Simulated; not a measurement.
Basis-set extrapolation for `F[C@H]1O[C@@H]1Cl` (PBE0-D4/def2-TZVP geometry, frozen core). Multiplicity 1, RHF reference.

```json
{"": "HF", "def2-TZVPP": "-710.765686", "def2-QZVPP": "-710.789530"}
{"": "MP2 correlation", "def2-TZVPP": "-0.991351", "def2-QZVPP": "-1.074570"}
{"": "CCSD(T) correlation", "def2-TZVPP": "-1.056076", "def2-QZVPP": "not run"}
```

Energies in hartree. Use E(X) = E(∞) + A·exp(−7.88·√X) for Hartree–Fock and E(X) = E(∞) + B·X^(−2.97) for correlation, with X = 3 and 4, and add CCSD(T) minus MP2 of the smaller set to the MP2 limit.

**Question.** What is the CCSD(T) energy at the basis-set limit?

**Answer.** HF limit: -710.789530 + (-0.023844) × 0.13774 = -710.79281. MP2 limit: -1.074570 + (-0.083219) × 0.74074 = -1.13621. Higher-order term: -1.056076 − (-0.991351) = -0.06473. Total: -711.99375 hartree, 4.68 eV below CCSD(T)/def2-TZVPP.

Wall-clock times of runs on this molecule (7 atoms): PBE0-D4/def2-TZVPP single point, 2.2 s; PBE0-D4/def2-TZVP vibrational analysis, 95 s. They ran on 2 threads of Intel Xeon Platinum 8375C. The hosts were shared, so the times are rough. The program was a development build.
